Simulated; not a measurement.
`N=CCC=N` + NH₃ → `N=CCN` + `C=N`  (substitution at a C–C bond)

Calculated with an electronic-structure code (gas phase, PBE0-D4/def2-TZVP geometries, no zero-point term in ΔE). CCSD(T)/CBS adds triple-zeta CCSD(T) − MP2 to the extrapolated MP2 energy (def2 sets, frozen cores). This one scheme is used for every species. DFT in def2-TZVPP. B3LYP here is the variant with VWN-RPA as its local correlation; programs differ in this. One conformer a species, not always the lowest.

`N=CCC=N`:

```xyz
11

N    -0.279    2.143    0.558
C     0.366    1.178    0.061
C     0.305   -0.195    0.661
C    -0.449   -1.124   -0.242
N     0.135   -2.052   -0.869
H    -0.132    2.996    0.018
H     0.989    1.266   -0.838
H     1.314   -0.593    0.792
H    -0.199   -0.121    1.628
H    -1.525   -0.920   -0.327
H    -0.526   -2.576   -1.442
```

NH₃:

Z-matrix (Å, degrees):
```
N
H 1 1.013
H 1 1.013 2 107.1
H 1 1.013 2 107.1 3 -114.5
```

`N=CCN`:

Z-matrix (Å, degrees):
```
C
C 1 1.501
N 1 1.442 2 116.8
H 1 1.098 2 107.8 3 123.8
H 1 1.098 2 107.8 3 -123.8
N 2 1.263 1 121.6 3 0.2
H 2 1.100 1 115.1 3 -179.8
H 3 1.014 1 109.0 2 -56.8
H 3 1.014 1 109.0 2 56.8
H 6 1.018 2 111.2 1 180.0
```

`C=N`:

Cartesian coordinates in Å:
```
C 0.053 0.083 0.378
N -0.660 -0.255 -0.606
H 1.126 0.302 0.329
H -0.414 0.170 1.361
H -0.105 -0.299 -1.461
```

```tsv
level	ΔE (kJ/mol)	difference from CCSD(T)/CBS
PBE-D4	53.1	-2.5
r2SCAN-D4	54.3	-1.3
PBE0-D4	53.0	-2.6
B3LYP-D4	51.7	-3.9
ωB97X-V	50.3	-5.3
ωB97M-V	51.9	-3.7
B2PLYP	52.7	-2.9
B3LYP	50.0	-5.6
HF/def2-TZVPP	47.0	-8.6
MP2/def2-TZVPP	58.3	2.7
CCSD(T)/def2-TZVPP	53.0	-2.6
HF/def2-QZVPP	47.5	-8.1
SCS-MP2/def2-QZVPP	55.9	0.3
HF/CBS(def2)	47.6	-8.0
MP2/CBS(def2)	60.9	5.3
CCSD/CBS(def2)	54.5	-1.1
CCSD(T)/CBS	55.6	0
```

Largest T1 diagnostic among the species: 0.013.

In def2-TZVPP, CCSD(T) changes the Hartree–Fock value by +6.0 kJ/mol (the triples alone add +1.1 kJ/mol) and MP2 changes it by +11.3 kJ/mol.

CCSD(T)/CBS has its own doubt, a few kJ/mol and more with outer-core shells, so smaller differences from it don't rank the levels.

Wall times of runs on species here (4 to 11 atoms): PBE0-D4/def2-TZVPP single point (4 runs), 0.46 to 2.8 s each on 2 to 4 threads; B3LYP-D4/def2-TZVPP single point (4 runs), 0.83 to 3.7 s each on 2 to 4 threads; B97M-V/def2-TZVPP single point (3 runs), 1.2 to 10 s each on 2 threads; PBE0-D4/def2-TZVP vibrational analysis (3 runs), 7.5 s to 2 min each on 2 threads; CCSD(T)/def2-QZVPP single point (2 runs), 10 to 21 s each on 2 threads; CCSD(T)/def2-TZVPP single point (4 runs), 1.6 s to 1.8 min each on 2 to 4 threads. They ran on various AMD EPYC and Arm Neoverse processors (where recorded). Some hosts were shared with other jobs. The program was a development build.
